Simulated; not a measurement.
# C₃H₃N− (doublet): energies up the ladder, part 2 of 2

The task, for C₃H₃N− (doublet): energies up the ladder. Charge -1. Spin multiplicity 2.

Gaussian bases. The steps go on from the part before.

**6. Single point, r2SCAN-D4/def2-TZVPPD**

input.yaml reads:

```yaml
crystal:
  periodic: [false, false, false]
  atoms:
    - { symbol: C, position_ang: [-1.75800299, 0.16385363, -0.01921154] }
    - { symbol: C, position_ang: [-0.54989469, -0.57143855, -0.06236145] }
    - { symbol: C, position_ang: [0.7238798, -0.03799964, 0.0223534] }
    - { symbol: "N", position_ang: [1.80928419, 0.41370803, 0.09407627] }
    - { symbol: H, position_ang: [-1.76045062, 1.24602207, 0.02613775] }
    - { symbol: H, position_ang: [-2.70899676, -0.33747058, -0.15149983] }
    - { symbol: H, position_ang: [-0.59197893, -1.65365493, -0.15228459] }
magnetization:
  spin_polarized: true
  initial_magnetization: 1
total_charge: -1
basis:
  gaussian: { orbitals: def2-TZVPPD.json }
hamiltonian:
  xc: r2scan
  dispersion: d4
```

The run is started by

```
dft run input.yaml --threads 4 --pin off --max-ram 10240MiB --backend cpu --events-out ev --progress --plain --runs-dir out
```

Log:

```text
Warning: RAYON_NUM_THREADS=4 ignored (pool sized by the plan → 4); use --threads N
Engine: dft, x86_64-unknown-linux-gnu
Functional definition: r2SCAN
  parameter k0 = 0.174
  parameter k1 = 0.065
  parameter a1 = 4.9479
  exchange = r2scan_x(k0 = k0, k1 = k1, a1 = a1)
  correlation = r2scan_c
878 factors; their error is unknown
mean field evaluation 1: about -4642.5731 eV, gradient 3.2e1 eV
mean field evaluation 2: about -4631.4388 eV, gradient 5.2e1 eV
mean field evaluation 4: about -4647.2787 eV, gradient 6.7e0 eV
mean field evaluation 8: about -4647.5168 eV, gradient 1.2e-1 eV
mean field evaluation 16: about -4647.5042 eV, gradient 6.9e-3 eV
mean field -4647.50422832 eV, -170.7926301991 hartree, gradient 8.0e-5 eV, S^2 0.757256; 1 other end points of the search recorded, 0 dependent functions left out
reference -4647.50424346 eV, -170.7926307556 hartree; 15, 14 occupied and 184, 185 virtual orbitals, 878 factors
Total energy: -4647.53590337 eV, -170.7937942359 hartree
```

Wall time 3.5 s (4 threads of Intel Xeon at 2.70GHz, shared host); peak memory 0.29 GiB.

**7. Single point, B3LYP-D4/def2-TZVPPD**

input.yaml, as its differences from that of step 6:

```diff
@@ -17,3 +17,3 @@
 hamiltonian:
-  xc: r2scan
+  xc: { name: B3LYP }
   dispersion: d4
```

The run is started by

```
dft run input.yaml --threads 4 --pin off --max-ram 10240MiB --backend cpu --events-out ev --progress --plain --runs-dir out
```

Log:

```text
Warning: RAYON_NUM_THREADS=4 ignored (pool sized by the plan → 4); use --threads N
[... 1 set-up line as earlier in the session ...]
Functional definition: B3LYP
  parameter a0 = 0.2
  parameter ax = 0.72
  parameter ac = 0.81
  exchange = (1 - a0 - ax)*slater_x + ax*b88_x + a0*exact_x
  correlation = (1 - ac)*vwn_rpa_c + ac*lyp_c
878 factors; their error is unknown
mean field evaluation 1: about -4645.9877 eV, gradient 3.1e1 eV
mean field evaluation 2: about -4636.2176 eV, gradient 5.0e1 eV
mean field evaluation 4: about -4650.3022 eV, gradient 5.6e0 eV
mean field evaluation 8: about -4650.4635 eV, gradient 2.6e-1 eV
mean field evaluation 16: about -4650.4639 eV, gradient 8.6e-4 eV
mean field -4650.46386240 eV, -170.9013947454 hartree, gradient 4.9e-5 eV, S^2 0.756092; 2 other end points of the search recorded, 0 dependent functions left out
reference -4650.46411872 eV, -170.9014041653 hartree; 15, 14 occupied and 184, 185 virtual orbitals, 878 factors
Total energy: -4650.66875301 eV, -170.9089243365 hartree
```

It took 3.2 s on 4 threads of Intel Xeon at 2.70GHz, shared host; peak memory 0.42 GiB.

**8. Single point, wB97M-V/def2-TZVPPD**

input.yaml, as its differences from that of step 7:

```diff
@@ -17,3 +17,2 @@
 hamiltonian:
-  xc: { name: B3LYP }
-  dispersion: d4
+  xc: { name: wB97M-V }
```

The run is started by

```
dft run input.yaml --threads 4 --pin off --max-ram 10240MiB --backend cpu --events-out ev --progress --plain --runs-dir out
```

Log, shortened:

```text
Warning: RAYON_NUM_THREADS=4 ignored (pool sized by the plan → 4); use --threads N
[...]
Functional definition: wB97M-V
[...]
  gx(w, u) = 1 - cx + cx01*u + cx10*w
  gss(w, u) = css00 + css04*u^4 + css10*w + css20*w^2 + css43*w^4*u^3
  gos(w, u) = cos00 + cos10*w + (cos20 + cos21*u)*w^2 + (cos60 + cos61*u)*w^6
[...]
      + integral(e_c_pw_mod_opposite_spin*gos(b97_w_opposite, b97_u_opposite)) + vv10(b, c)
878 factors; their error is unknown
258 factors; integrals over basis functions are off by at most 2.5e-5 eV
[...]
mean field -4648.34706421 eV, -170.8236038469 hartree, gradient 4.8e-5 eV, S^2 0.758206; 2 other end points of the search recorded, 0 dependent functions left out
reference -4648.34711380 eV, -170.8236056693 hartree; 15, 14 occupied and 184, 185 virtual orbitals, 878 factors
Total energy: -4648.34711380 eV, -170.8236056693 hartree
```

Wall time 7 s (4 threads of Intel Xeon at 2.70GHz, shared host); peak memory 0.62 GiB.

**9. Single point, B2PLYP/def2-TZVPPD**

input.yaml, as its differences from that of step 8:

```diff
@@ -17,2 +17,2 @@
 hamiltonian:
-  xc: { name: wB97M-V }
+  xc: { name: B2PLYP }
```

The run is started by

```
dft run input.yaml --threads 4 --pin off --max-ram 10240MiB --backend cpu --events-out ev --progress --plain --runs-dir out
```

Log, shortened:

```text
Warning: RAYON_NUM_THREADS=4 ignored (pool sized by the plan → 4); use --threads N
[...]
Functional definition: B2PLYP
[...]
1188 factors; integrals over basis functions are off by at most 9.6e-4 eV
[...]
mean field -4640.19013083 eV, -170.5238420741 hartree, gradient 3.3e-6 eV, S^2 0.766957; 0 other end points of the search recorded, 0 dependent functions left out
4 core orbitals not correlated: weight in the atoms' cores, before any rotation towards them, 1.000 or more for the frozen orbitals, at most 0.000 for the correlated occupied ones
reference -4640.19029457 eV, -170.5238480916 hartree; 11, 10 occupied and 184, 185 virtual orbitals, 1188 factors
second order -22.65929889 eV of doubles, -0.00000000 eV of singles
Total energy: -4646.30830527 eV, -170.7486808378 hartree
```

It took 4.2 s on 4 threads of Intel Xeon at 2.70GHz, shared host; peak memory 0.52 GiB.

**10. Single point, LDA/def2-TZVPPD**

input.yaml, as its differences from that of step 9:

```diff
@@ -17,2 +17,2 @@
 hamiltonian:
-  xc: { name: B2PLYP }
+  xc: lda
```

The run is started by

```
dft run input.yaml --threads 4 --pin off --max-ram 10240MiB --backend cpu --events-out ev --progress --plain --runs-dir out
```

Log:

```text
Warning: RAYON_NUM_THREADS=4 ignored (pool sized by the plan → 4); use --threads N
[... 1 set-up line as earlier in the session ...]
Functional definition: SPW92
  exchange = slater_x
  correlation = pw_c
878 factors; their error is unknown
mean field evaluation 1: about -4602.1676 eV, gradient 3.7e1 eV
mean field evaluation 2: about -4583.1760 eV, gradient 6.6e1 eV
mean field evaluation 4: about -4608.2712 eV, gradient 1.0e1 eV
mean field evaluation 8: about -4608.7762 eV, gradient 1.1e-1 eV
mean field evaluation 16: about -4608.7581 eV, gradient 6.3e-3 eV
mean field evaluation 32: about -4607.9238 eV, gradient 2.7e0 eV
mean field -4608.75807593 eV, -169.3687353618 hartree, gradient 8.7e-6 eV, S^2 0.751458; 5 other end points of the search recorded, 0 dependent functions left out
reference -4608.75811516 eV, -169.3687368037 hartree; 15, 14 occupied and 184, 185 virtual orbitals, 878 factors
Total energy: -4608.75811516 eV, -169.3687368037 hartree
```

Run time: 2.4 s. Hardware: 4 threads of Intel Xeon at 2.70GHz, shared host; peak memory 0.29 GiB.

**11. Single point, PBE0-D4/def2-SVPD**

input.yaml, as its differences from that of step 10:

```diff
@@ -15,4 +15,5 @@
 basis:
-  gaussian: { orbitals: def2-TZVPPD.json }
+  gaussian: { orbitals: def2-SVPD }
 hamiltonian:
-  xc: lda
+  xc: pbe0
+  dispersion: d4
```

The run is started by

```
dft run input.yaml --threads 4 --pin off --max-ram 10240MiB --backend cpu --events-out ev --progress --plain --runs-dir out
```

Log:

```text
Warning: RAYON_NUM_THREADS=4 ignored (pool sized by the plan → 4); use --threads N
[... 2 set-up lines as earlier in the session ...]
  parameter a = 0.25
[... 2 set-up lines as earlier in the session ...]
  exchange = (1 - a)*pbe_x(kappa = kappa, mu = beta*pi^2/3) + a*exact_x
[... 1 set-up line as earlier in the session ...]
874 factors; their error is unknown
mean field evaluation 1: about -4636.9545 eV, gradient 2.3e1 eV
mean field evaluation 2: about -4633.9538 eV, gradient 3.5e1 eV
mean field evaluation 4: about -4639.4731 eV, gradient 2.4e0 eV
mean field evaluation 8: about -4639.5037 eV, gradient 1.0e-1 eV
mean field evaluation 16: about -4639.4894 eV, gradient 4.4e-4 eV
mean field -4639.48939171 eV, -170.4980903865 hartree, gradient 3.5e-5 eV, S^2 0.757413; 0 other end points of the search recorded, 0 dependent functions left out
reference -4639.48942133 eV, -170.4980914752 hartree; 15, 14 occupied and 89, 90 virtual orbitals, 874 factors
Total energy: -4639.59579346 eV, -170.5020005788 hartree
```

It took 1.2 s on 4 threads of Intel Xeon at 2.70GHz, shared host; peak memory 0.21 GiB.

**12. Single point, PBE-D4/def2-SVPD**

input.yaml, as its differences from that of step 11:

```diff
@@ -17,3 +17,3 @@
 hamiltonian:
-  xc: pbe0
+  xc: pbe
   dispersion: d4
```

The run is started by

```
dft run input.yaml --threads 4 --pin off --max-ram 10240MiB --backend cpu --events-out ev --progress --plain --runs-dir out
```

Log, shortened:

```text
Warning: RAYON_NUM_THREADS=4 ignored (pool sized by the plan → 4); use --threads N
[... 6 set-up lines as earlier in the session ...]
874 factors; their error is unknown
mean field evaluation 1: about -4635.0203 eV, gradient 2.9e1 eV
mean field evaluation 2: about -4619.6875 eV, gradient 5.7e1 eV
mean field evaluation 4: about -4639.0885 eV, gradient 7.9e0 eV
mean field evaluation 8: about -4639.4016 eV, gradient 2.6e-1 eV
mean field evaluation 16: about -4639.3511 eV, gradient 2.8e-4 eV
mean field -4639.35105985 eV, -170.4930067844 hartree, gradient 2.3e-5 eV, S^2 0.752578; 1 other end points of the search recorded, 0 dependent functions left out
reference -4639.35110032 eV, -170.4930082717 hartree; 15, 14 occupied and 89, 90 virtual orbitals, 874 factors
Total energy: -4639.47889295 eV, -170.4977045643 hartree
```

It took 1.3 s on 4 threads of Intel Xeon at 2.70GHz, shared host; peak memory 0.14 GiB.

**13. Single point, CCSD(T)/def2-TZVPPD**

input.yaml, as its differences from that of step 12:

```diff
@@ -15,5 +15,6 @@
 basis:
-  gaussian: { orbitals: def2-SVPD }
-hamiltonian:
-  xc: pbe
-  dispersion: d4
+  gaussian: { orbitals: def2-TZVPPD.json }
+correlation:
+  method: ccsd_t
+scf:
+  omitted_lower_state_checks: [cluster_reference]
```

The run is started by

```
dft run input.yaml --threads 4 --pin off --max-ram 10240MiB --backend cpu --events-out ev --progress --plain --runs-dir out
```

Log, shortened:

```text
Warning: RAYON_NUM_THREADS=4 ignored (pool sized by the plan → 4); use --threads N
[...]
Functional definition: HF
[...]
1188 factors; integrals over basis functions are off by at most 9.6e-4 eV
[...]
mean field -4620.47126201 eV, -169.7991870111 hartree, gradient 9.2e-6 eV, S^2 0.799956; 5 other end points of the search recorded, 0 dependent functions left out
4 core orbitals not correlated: weight in the atoms' cores, before any rotation towards them, 1.000 or more for the frozen orbitals, at most 0.000 for the correlated occupied ones
reference -4620.47126201 eV, -169.7991870111 hartree; 11, 10 occupied and 184, 185 virtual orbitals, 1188 factors
second order -18.28185553 eV of doubles, -0.00000000 eV of singles
cycle   1  -18.09043483 eV  change    1.9e-1 eV  update   1.1e-1
[...]
cycle  14  -18.76701175 eV  change   -8.5e-6 eV  update   1.7e-5
perturbative correction -0.97552504 eV, -0.0358498838 hartree
Total energy: -4640.21379880 eV, -170.5247118559 hartree
Checks for a lower state left out: cluster_reference
```

It took 1.8 min on 4 threads of Intel Xeon at 2.70GHz, shared host; peak memory 6.5 GiB.

**14. Single point, MP2/def2-QZVPPD**

input.yaml, as its differences from that of step 13:

```diff
@@ -15,5 +15,5 @@
 basis:
-  gaussian: { orbitals: def2-TZVPPD.json }
+  gaussian: { orbitals: def2-QZVPPD.json }
 correlation:
-  method: ccsd_t
+  method: mp2
 scf:
```

The run is started by

```
dft run input.yaml --threads 4 --pin off --max-ram 10240MiB --backend cpu --events-out ev --progress --plain --runs-dir out
```

Log, shortened:

```text
Warning: RAYON_NUM_THREADS=4 ignored (pool sized by the plan → 4); use --threads N
[...]
[... 1 set-up line as earlier in the session ...]
[...]
2055 factors; integrals over basis functions are off by at most 8.9e-4 eV
[...]
mean field -4620.67524004 eV, -169.8066830653 hartree, gradient 6.7e-6 eV, S^2 0.800280; 6 other end points of the search recorded, 0 dependent functions left out
4 core orbitals not correlated: weight in the atoms' cores, before any rotation towards them, 1.000 or more for the frozen orbitals, at most 0.000 for the correlated occupied ones
reference -4620.67524004 eV, -169.8066830653 hartree; 11, 10 occupied and 336, 337 virtual orbitals, 2055 factors
second order -19.42769843 eV of doubles, -0.00000000 eV of singles
Total energy: -4640.10293847 eV, -170.5206378139 hartree
Checks for a lower state left out: cluster_reference
```

It took 64 s on 4 threads of Intel Xeon at 2.70GHz, shared host; peak memory 1.2 GiB.

**15. Extrapolation to the basis-set limit**

CCSD(T)/CBS estimate, frozen core: MP2 correlation extrapolated, CCSD(T) less MP2 from the smaller set, from def2-TZVPPD and def2-QZVPPD: mean field -4620.7033 eV, total -4642.4405 eV. The exponents are 7.88 (mean field) and 2.97 (correlation).

**16. The levels compared**

```
              level  C1–C2 (Å)  C2–C3 (Å)  C3–N4 (Å)  rotational constants (MHz)  highest frequency (cm⁻¹)  CPU time
PBE0-D4/def2-TZVPPD     1.4149     1.3836     1.1778       50231, 4815.6, 4394.7                      3236   1.7 min
```

Constants are for the commonest isotopes at the equilibrium geometry; times are CPU times of the relaxations.

**17. Total energies**

```
                level  energy (eV)  CPU time
   PBE-D4/def2-TZVPPD   -4644.5485      11 s
r2SCAN-D4/def2-TZVPPD   -4647.5359      12 s
 B3LYP-D4/def2-TZVPPD   -4650.6688      11 s
  wB97M-V/def2-TZVPPD   -4648.3471      25 s
   B2PLYP/def2-TZVPPD   -4646.3083      14 s
      LDA/def2-TZVPPD   -4608.7581     6.8 s
    PBE0-D4/def2-SVPD   -4639.5958     3.9 s
     PBE-D4/def2-SVPD   -4639.4789     3.7 s
  CCSD(T)/def2-TZVPPD   -4640.2138   6.9 min
      MP2/def2-QZVPPD   -4640.1029   4.1 min
          CCSD(T)/CBS   -4642.4405         -
```

**18. Outcome**

This closing draws on all 2 parts.

```
                          quantity             value
      C1–C2 at PBE0-D4/def2-TZVPPD           1.415 Å
      C2–C3 at PBE0-D4/def2-TZVPPD           1.384 Å
      C3–N4 at PBE0-D4/def2-TZVPPD           1.178 Å
frequencies at PBE0-D4/def2-TZVPPD  115 to 3236 cm⁻¹
             energy at CCSD(T)/CBS      -4642.440 eV
```

In words: No mode is imaginary, so the geometry is a minimum. These totals serve in differences with atoms or fragments at the same level; alone they don't rank the methods.
